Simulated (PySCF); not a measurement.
Electric properties by functional and basis

Compound: ethyl vinyl ether, C4H8O.
Numbering: `[CH2:1]=[CH:2][O:3][CH2:4][CH3:5]` (hydrogens: H6, H7 on C1; H8 on C2; H9, H10 on C4; H11, H12, H13 on C5)

PySCF, dipoles from the SCF density, polarisabilities from static response with core orbitals frozen. The structure is a single PBE0-D3(BJ)/def2-SVP conformer in the gas phase; no vibrational or solvent corrections.

The anisotropy is √(½[(α1 − α2)² + (α2 − α3)² + (α3 − α1)²]).

```tsv
level	μ (D)	α (au)	anisotropy (au)
LDA/def2-SVPD	1.054	59.17	24.52
PBE/def2-SVPD	1.028	58.35	24.17
B3LYP/def2-SVPD	1.016	56.83	22.67
PBE0/def2-SVPD	1.017	56.24	22.44
BHandHLYP/def2-SVPD	1.014	54.90	21.10
CAM-B3LYP/def2-SVPD	1.024	56.06	22.01
wB97X-D/def2-SVPD	1.023	56.12	21.68
LC-wPBE/def2-SVPD	1.030	54.75	21.48
HF/def2-SVPD	1.006	53.27	19.19
PBE0/6-31G*	0.938	45.46	25.38
PBE0/6-31+G*	1.049	52.77	21.16
PBE0/def2-SVP	0.968	47.47	24.18
PBE0/aug-cc-pVDZ	1.004	58.18	22.56
PBE0/def2-TZVP	0.963	54.33	23.21
PBE0/def2-TZVPD	1.005	57.80	22.67
```

The dipole runs from 0.94 D (PBE0/6-31G*) to 1.05 D (LDA/def2-SVPD). No reference polarisability is at hand; against PBE0 in the largest diffuse basis at hand (def2-TZVPD) the other PBE0 rows deviate by 6-31G* -21%, 6-31+G* -9%, def2-SVP -18%, def2-SVPD -3%, aug-cc-pVDZ +1%, def2-TZVP -6%. In one basis (def2-SVPD) the functionals order the polarisability from HF (lowest) to LDA (highest), a spread of 11%. With PBE0 the polarisability is 49.08 au without diffuse functions (mean of 6-31G*, def2-SVP and def2-TZVP) and 56.25 au with them (mean of 6-31+G*, def2-SVPD, aug-cc-pVDZ and def2-TZVPD).

Run times: 15 timed runs behind this (inputs of 13 atoms) took 9.1 to 60 s of wall time each (median 38 s), on one thread of Arm Neoverse N1 or Arm Neoverse V1. For example: TDDFT PBE0/6-31G*, 9.1 s; TDDFT HF/def2-SVPD, 13 s; TDDFT PBE0/def2-TZVPD, 37 s; TDDFT wB97X-D/def2-SVPD, 41 s; TDDFT PBE0/def2-SVPD, 53 s; TDDFT CAM-B3LYP/def2-SVPD, 60 s. This isn't a like-for-like benchmark. The hosts were shared with other jobs, which can slow a run.
